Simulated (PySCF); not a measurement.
Ranking problems on computed properties.

Species are written as SMILES; each is one conformer at its optimised geometry, gas phase, non-relativistic unless stated. Electronic properties by PySCF.

Dipoles, sizes and rotational constants follow the conformer. The torsions of the flexible species, by atom-mapped SMILES:
- `[CH3:1][CH2:2][c:3]1[cH:4][cH:5][c:6]([CH2:7][CH3:8])[cH:9][cH:10]1`: C1–C2–C3–C4 91°, C5–C6–C7–C8 88°
- `[CH3:1][C:2]([CH3:3])([CH3:4])[c:5]1[cH:6][cH:7][cH:8][cH:9][cH:10]1`: C1–C2–C5–C6 -120°
- `[O:1]=[C:2]([OH:3])[c:4]1[cH:5][cH:6][c:7]([Br:8])[cH:9][cH:10]1`: O1–C2–C4–C5 -1°, H–O3–C2–O1 0°
- `[O:1]=[CH:2][O:3][c:4]1[cH:5][cH:6][cH:7][cH:8][cH:9]1`: O1–C2–O3–C4 -1°, C2–O3–C4–C5 4°
- `[CH2:1]1[CH2:2][C@H:3]([CH:4]2[CH2:5][CH2:6]2)[GeH2:7]1`: C2–C3–C4–C5 -151°
- `[NH2:1][C:2](=[O:3])[C:4]([F:5])([F:6])[F:7]`: N1–C2–C4–F5 -133°, H–N1–C2–O3 -1°, H–N1–C2–O3 -177°
- `[CH2:1]=[C:2]([CH2:3][GeH3:4])[CH:5]1[CH2:6][CH2:7]1`: C1–C2–C3–Ge4 -112°, C1–C2–C5–C6 83°
- `[NH2:1][GeH2:2][C:3](=[O:4])[OH:5]`: N1–Ge2–C3–O4 83°, H–N1–Ge2–C3 65°, H–N1–Ge2–C3 -62°, H–O5–C3–Ge2 177°
- `[CH2:1]=[C:2]([CH3:3])[C@@H:4]1[CH2:5][C@@H:6]1[GeH3:7]`: C1–C2–C4–C5 -13°

The conformers of `C#C[C@@H]1C[C@]2(C)CC[C@H]1S2(=O)=O` aren't listed.

Question: Rank by smallest rotational constant, highest first (PBE0-D3(BJ)/def2-SVP).
A. `c1c(ccc(c1)CC)CC` (C10H14)
B. `C=P` (CH3P)
C. `O=C(O)c1ccc(Br)cc1` (C7H5BrO2)
D. `O=COc1ccccc1` (C7H6O2)
E. `[C@H]1(C2CC2)C[CH2][GeH2]1` (C6H12Ge)
F. `[H][Ga]([H])[N]=C=S` (CH2GaNS)
G. `CC(C)(C)C1=CC=CC=C1` (C10H14)

Answer: B (14.689 GHz), E (1.161 GHz), F (0.997 GHz), D (0.915 GHz), G (0.819 GHz), A (0.610 GHz), C (0.337 GHz).

Question: By how much do the two ends of that ranking differ?

Answer: By 14.352 GHz, between `C=P` (CH2PH) and `O=C(O)c1ccc(Br)cc1`.

Question: Rank by lowest triplet excitation (Tamm–Dancoff), highest first (TDA CAM-B3LYP/def2-SVPD at PBE0-D3(BJ)/def2-SVP geometries).
A. `CCC1=CC=C(CC)C=C1`
B. `NC(=O)C(F)(F)F`
C. `C#C[C@H]1[C@@H]2S(=O)(=O)[C@](CC2)(C)C1`
D. `S=C=[N][GaH2]`

Answer: C (5.33 eV), B (5.03 eV), A (4.00 eV), D (3.79 eV).

Question: By how much do the two ends of that ranking differ?

Answer: By 1.54 eV, between `C#C[C@@H]1C[C@]2(C)CC[C@H]1S2(=O)=O` and `[H][Ga]([H])[N]=C=S`.

Question: Rank by static isotropic polarisability, lowest first (wB97X-D/def2-SVPD at PBE0-D3(BJ)/def2-SVP geometries).
A. `O=COC1=CC=CC=C1` (C7H6O2)
B. `[NH2][GeH2][C](=O)O` (CH5GeNO2)
C. `[CH2]1C[C@H](C2CC2)[GeH2]1` (C6H12Ge)
D. `C=C([CH2][GeH3])C1CC1` (C6H12Ge)
E. `O=C(O)C1=CC=C(Br)C=C1` (C7H5BrO2)
F. `P=C` (CH3P)

Answer: F (39.6 au), B (59.2 au), A (87.2 au), C (96.5 au), D (101.8 au), E (112.1 au).

Question: Rank by lowest singlet excitation, highest first (TDDFT wB97X-D/def2-SVPD at PBE0-D3(BJ)/def2-SVP geometries).
A. `C=C([CH2][GeH3])C1CC1` (C6H12Ge)
B. `[NH2][GeH2][C](=O)O` (CH5GeNO2)
C. `O=COC1=CC=CC=C1` (C7H6O2)
D. `[CH2]1C[C@H](C2CC2)[GeH2]1` (C6H12Ge)
E. `[GeH3][C@@H]1[C@@H](C1)C(=C)C` (C6H12Ge)
F. `C=P` (CH3P)
G. `c1c(ccc(C(=O)O)c1)Br` (C7H5BrO2)

Answer: D (6.90 eV), E (6.70 eV), A (6.55 eV), C (5.37 eV), G (5.09 eV), B (4.96 eV), F (4.74 eV).

Question: By how much do the two ends of that ranking differ?

Answer: By 2.16 eV, between `[CH2]1C[C@H](C2CC2)[GeH2]1` and `C=P` (CH2PH).

Question: Rank by dipole moment, lowest first (wB97X-D/def2-SVPD at PBE0-D3(BJ)/def2-SVP geometries).
A. `O=C(O)c1ccc(Br)cc1` (C7H5BrO2)
B. `C=C([CH2][GeH3])C1CC1` (C6H12Ge)
C. `O=COc1ccccc1` (C7H6O2)
D. `[CH2]1C[C@H](C2CC2)[GeH2]1` (C6H12Ge)
E. `C=P` (CH3P)

Answer: D (0.44 D), B (0.59 D), E (0.97 D), A (1.50 D), C (1.86 D).

Question: By how much do the two ends of that ranking differ?

Answer: By 1.42 D, between `O=COc1ccccc1` and `[CH2]1C[C@H](C2CC2)[GeH2]1`.

Question: Rank by electronic spatial extent ⟨r²⟩ about the centre of nuclear charge, lowest first (wB97X-D/def2-SVPD at PBE0-D3(BJ)/def2-SVP geometries).
A. `O=COc1ccccc1` (C7H6O2)
B. `O=C(O)c1ccc(Br)cc1` (C7H5BrO2)
C. `[CH2]1C[C@H](C2CC2)[GeH2]1` (C6H12Ge)
D. `C=C([CH2][GeH3])C1CC1` (C6H12Ge)
E. `C=P` (CH3P)
F. `C=C(C)[C@@H]1C[C@@H]1[GeH3]` (C6H12Ge)

Answer: E (124 bohr²), C (1123 bohr²), A (1199 bohr²), F (1267 bohr²), D (1394 bohr²), B (2793 bohr²).

Question: By how much do the two ends of that ranking differ?

Answer: By 2669 bohr², between `O=C(O)c1ccc(Br)cc1` and `C=P` (CH2PH).

Wall time of the runs: PBE0-D3(BJ)/def2-SVP geometry optimisation (7 runs, 5 to 24 atoms), 2.2 s to 7.3 min each on one thread; TDDFT wB97X-D/def2-SVPD (7 runs, 5 to 19 atoms), 2.2 s to 11 min each on one thread; TDDFT CAM-B3LYP/def2-SVPD (4 runs, 6 to 24 atoms), 18 s to 6.7 min each on 1 to 2 threads. They ran on various Arm Neoverse and Intel Xeon processors (where recorded). This isn't a like-for-like benchmark. Some hosts were shared, so the times are rough.
